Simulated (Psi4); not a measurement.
# C2H6S2 (SMILES SCCS): wB97M-V/cc-pVDZ

Aim: the vertical ionisation energy of C2H6S2 at wB97M-V/cc-pVDZ, from 2 runs. 

The results are computed with Psi4 1.11.

1 further run of the same task is left out (set aside as unsound or not needed). Runs told in other sessions of the task aren't counted.

## 1. The structure to begin with

The species is C2H6S2 (10 atoms), meant as a singlet with charge 0. SMILES: `SCCS`. Geometry: relaxed at PBE0-D4/def2-TZVP. This is one conformer, not always the lowest.

Bond lengths: S1–C2 1.813 Å, C2–C3 1.514 Å, C3–S4 1.813 Å, S1–H5 1.343 Å, C2–H6 1.093 Å, C2–H7 1.090 Å, C3–H8 1.090 Å, C3–H9 1.093 Å, S4–H10 1.343 Å. Some angles: S1–C2–C3 113.1°, C2–C3–S4 113.1°, S1–C2–H6 104.6°, S1–C2–H7 110.2°, C3–C2–H6 110.4°, C3–C2–H7 111.0°, C2–S1–H5 96.8°, C2–C3–H8 111.0°, C2–C3–H9 110.4°, S4–C3–H8 110.2°.

## 2. The energy at wB97M-V/cc-pVDZ

Contents of run.py:

```python
import psi4

psi4.set_memory(2200000000)
psi4.set_num_threads(1)
psi4.set_output_file('c2h6s2.out', False)

mol = psi4.geometry("""
0 1
S      1.845640    -1.009210     0.713940
C      0.362480    -0.615570    -0.250950
C     -0.362480     0.615570     0.250950
S     -1.845640     1.009210    -0.713940
H      2.563000     0.065170     0.347500
H     -0.272900    -1.498880    -0.152200
H      0.615020    -0.517720    -1.307180
H     -0.615020     0.517720     1.307180
H      0.272900     1.498880     0.152200
H     -2.563000    -0.065170    -0.347500
symmetry c1
""")

psi4.set_options({
    'basis': 'cc-pVDZ',
    'puream': True,
    'e_convergence': 1e-09,
    'd_convergence': 1e-08,
    'scf_type': 'pk',
    'dft_radial_points': 99,
    'dft_spherical_points': 590,
})

energy_value = psi4.energy('wb97m-v')
print(f'wb97m-v energy: {energy_value:.10f} Eh')
for k, v in sorted(psi4.core.scalar_variables().items()):
    print(f'{k:45s} {v:18.10f}')
```

Launch:

```bash
$ python run.py
```

c2h6s2.out:

```text
[...]
  Running in c1 symmetry.
[...]
  Nuclear repulsion =  202.750623496784669
[...]
  Multiplicity = 1
[...]
  Nalpha       = 25
  Nbeta        = 25
[...]
    Number of basis functions: 94
[...]
   @RKS iter   1:  -876.00279830754937   -1.97491e-01   4.37063e-03 DIIS/ADIIS
[...]
   @RKS iter  11:  -876.10883708444544   -6.59384e-12   4.04947e-09 DIIS
[...]
    Orbital Energies [Eh]
    ---------------------
    Doubly Occupied:
       1A    -89.196279     2A    -89.196279     3A    -10.396362
       4A    -10.396206     5A     -8.117885     6A     -8.117872
       7A     -6.028376     8A     -6.028375     9A     -6.024914
      10A     -6.024913    11A     -6.018368    12A     -6.018368
      13A     -0.952121    14A     -0.879718    15A     -0.783351
      16A     -0.722116    17A     -0.597842    18A     -0.539190
      19A     -0.523955    20A     -0.503546    21A     -0.458169
      22A     -0.448446    23A     -0.410657    24A     -0.339793
      25A     -0.330810
[...]
  @RKS Final Energy:  -876.10883708444544
   => Energetics <=
    Nuclear Repulsion Energy =            202.7506234967846694
    One-Electron Energy =               -1609.3510331575971577
    Two-Electron Energy =                 578.7807639786727805
    DFT Exchange-Correlation Energy =     -48.4895222465114770
    Empirical Dispersion Energy =           0.0000000000000000
    VV10 Nonlocal Energy =                  0.2003308442058354
    Total Energy =                       -876.1088370844454403
[...]
 Multipole Moments:
 ------------------------------------------------------------------------------------
     Multipole            Electronic (a.u.)      Nuclear  (a.u.)        Total (a.u.)
 ------------------------------------------------------------------------------------
 L = 1.  Multiply by 2.5417464519 to convert [e a0] to [Debye]
 Dipole X            :          0.0000000            0.0000000            0.0000000
 Dipole Y            :         -0.0000000           -0.0000000           -0.0000000
 Dipole Z            :          0.0000000            0.0000000            0.0000000
 Magnitude           :                                                    0.0000000
[...]
```

On the terminal:

```text
wb97m-v energy: -876.1088370844 Eh
CURRENT ENERGY                                   -876.1088370844
CURRENT REFERENCE ENERGY                         -876.1088370844
DD SOLVATION ENERGY                                 0.0000000000
DFT FUNCTIONAL TOTAL ENERGY                      -876.1088370844
DFT TOTAL ENERGY                                 -876.1088370844
DFT VV10 ENERGY                                     0.2003308442
DFT XC ENERGY                                     -48.4895222465
GRID ELECTRONS ALPHA                               24.9999993709
GRID ELECTRONS BETA                                24.9999993709
GRID ELECTRONS TOTAL                               49.9999987418
NUCLEAR REPULSION ENERGY                          202.7506234968
ONE-ELECTRON ENERGY                             -1609.3510331576
PCM POLARIZATION ENERGY                             0.0000000000
PE ENERGY                                           0.0000000000
SCF ITERATION ENERGY                             -876.1088370844
SCF ITERATIONS                                     11.0000000000
SCF TOTAL ENERGY                                 -876.1088370844
TWO-ELECTRON ENERGY                               578.7807639787
XC GRID RADIAL POINTS                              99.0000000000
XC GRID SPHERICAL POINTS                          590.0000000000
XC GRID TOTAL POINTS                           544728.0000000000
```

Run time: 4 min. Hardware: 1 thread of AMD EPYC 7B13 (Zen 3), shared host; peak memory 1.4 GiB.

## 3. The doublet cation at the same level

Contents of run.py:

```python
import numpy as np
from ase.calculators.psi4 import Psi4
from ase import Atoms

a = Atoms(['S', 'C', 'C', 'S', 'H', 'H', 'H', 'H', 'H', 'H'], positions=[
    [1.845640, -1.009210, 0.713940],
    [0.362480, -0.615570, -0.250950],
    [-0.362480, 0.615570, 0.250950],
    [-1.845640, 1.009210, -0.713940],
    [2.563000, 0.065170, 0.347500],
    [-0.272900, -1.498880, -0.152200],
    [0.615020, -0.517720, -1.307180],
    [-0.615020, 0.517720, 1.307180],
    [0.272900, 1.498880, 0.152200],
    [-2.563000, -0.065170, -0.347500],
])
calc = Psi4(atoms=a, method='wb97m-v', basis='cc-pVDZ', memory='2200MB', num_threads=1, charge=1, multiplicity=2, label='psi4-calc', reference='uks')
calc.psi4.set_options({'puream': True, 'e_convergence': 1e-09, 'd_convergence': 1e-08, 'scf_type': 'pk', 'dft_radial_points': 99, 'dft_spherical_points': 590, 'maxiter': 100})
a.calc = calc

print(f'energy: {a.get_potential_energy():.6f} eV')
```

Launch:

```bash
$ python run.py
```

psi4-calc.dat:

```text
[...]
  Running in c1 symmetry.
[...]
  Nuclear repulsion =  202.750623496784669
[...]
  Multiplicity = 2
[...]
  Nalpha       = 25
  Nbeta        = 24
[...]
    Number of basis functions: 94
[...]
   @UKS iter   1:  -875.69716805939504    1.08139e-01   3.56044e-03 ADIIS/DIIS
[...]
   @UKS iter  14:  -875.76769480786652   -6.13909e-12   5.85444e-09 DIIS
[...]
   @S^2 Observed:                7.569328025E-01
[...]
    Orbital Energies [Eh]
    ---------------------
    Alpha Occupied:
       1A    -89.448447     2A    -89.448447     3A    -10.609534
       4A    -10.609380     5A     -8.367953     6A     -8.367939
       7A     -6.277527     8A     -6.277527     9A     -6.275025
      10A     -6.275024    11A     -6.272026    12A     -6.272025
      13A     -1.174828    14A     -1.111562    15A     -1.012844
      16A     -0.932048    17A     -0.807326    18A     -0.757021
      19A     -0.742878    20A     -0.717819    21A     -0.671652
      22A     -0.664607    23A     -0.631872    24A     -0.579480
      25A     -0.570888
    Alpha Virtual:
[...]
  @UKS Final Energy:  -875.76769480786652
   => Energetics <=
    Nuclear Repulsion Energy =            202.7506234967846694
    One-Electron Energy =               -1597.8938054171785552
    Two-Electron Energy =                 567.5018276068906289
    DFT Exchange-Correlation Energy =     -48.3242314112531304
    Empirical Dispersion Energy =           0.0000000000000000
    VV10 Nonlocal Energy =                  0.1978909168899930
    Total Energy =                       -875.7676948078665191
  UHF NO Occupations:
  HONO-2 :   23  A 1.9998681
  HONO-1 :   24  A 1.9969622
[...]
 Multipole Moments:
 ------------------------------------------------------------------------------------
     Multipole            Electronic (a.u.)      Nuclear  (a.u.)        Total (a.u.)
 ------------------------------------------------------------------------------------
 L = 1.  Multiply by 2.5417464519 to convert [e a0] to [Debye]
 Dipole X            :         -0.0000000            0.0000000           -0.0000000
 Dipole Y            :          0.0000000           -0.0000000            0.0000000
 Dipole Z            :         -0.0000000            0.0000000           -0.0000000
 Magnitude           :                                                    0.0000000
[...]
```

Standard output:

```text
energy: -23830.852811 eV
```

Wall time 5.7 min (1 thread of AMD EPYC 7B13 (Zen 3), shared host); peak memory 1.4 GiB.

## 4. Outcome

At wB97M-V/cc-pVDZ:

| quantity | value |
| --- | --- |
| singlet C2H6S2: total energy | -876.10884 Eh |
| singlet C2H6S2: dipole moment | 0.00 D |
| singlet C2H6S2: HOMO energy | -9.00 eV |
| singlet C2H6S2: LUMO energy | 2.53 eV |
| singlet C2H6S2: HOMO–LUMO gap | 11.53 eV |
| doublet cation: total energy | -875.76769 Eh |
| doublet cation: HOMO energy (highest over α and β) | -13.61 eV |
| doublet cation: LUMO energy (lowest over α and β) | -9.55 eV |
| doublet cation: ⟨S²⟩ | 0.757 |
| vertical ionisation energy (to the doublet cation) | 9.283 eV |

The vertical ionisation energy comes to 9.28 eV (896 kJ/mol). The negative HOMO energy of the first species, 9.00 eV, lies 0.28 eV below that difference.
